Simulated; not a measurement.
ZnGeN₂ (Pna2₁, No. 33), treated with PBEsol (PAW).

Settings: plane-wave cutoff 520 eV, 6×6×8 k mesh (along the axes of the cell as run), Fermi–Dirac smearing 0.01 eV, scalar-relativistic PAW data made under PBE.

Cell (relaxed at this level):

```cif
data_Ge4N8Zn4
_chemical_formula_sum 'Ge4 Zn4 N8'
_space_group_name_H-M_alt 'Pna21'
_space_group_IT_number 33
_space_group_name_Hall 'P 2c -2n'
_cell_length_a 5.44560
_cell_length_b 6.40885
_cell_length_c 5.18714
_cell_angle_alpha 90.000
_cell_angle_beta 90.000
_cell_angle_gamma 90.000
loop_
_atom_site_label
_atom_site_type_symbol
_atom_site_symmetry_multiplicity
_atom_site_Wyckoff_symbol
_atom_site_fract_x
_atom_site_fract_y
_atom_site_fract_z
_atom_site_occupancy
Ge1 Ge 4 a 0.07725 0.12545 0.99993 1
Zn1 Zn 4 a 0.41598 0.12466 0.49966 1
N1 N 4 a 0.09669 0.63891 0.39054 1
N2 N 4 a 0.06729 0.11141 0.35988 1
```

Q: Give the computed band gap.

A: 
* **band gap**: 1.82 eV (direct)

Spin–orbit coupling is not included.

Computed values are for the static lattice.

Cost on a shared machine: very roughly 7 core-minutes.
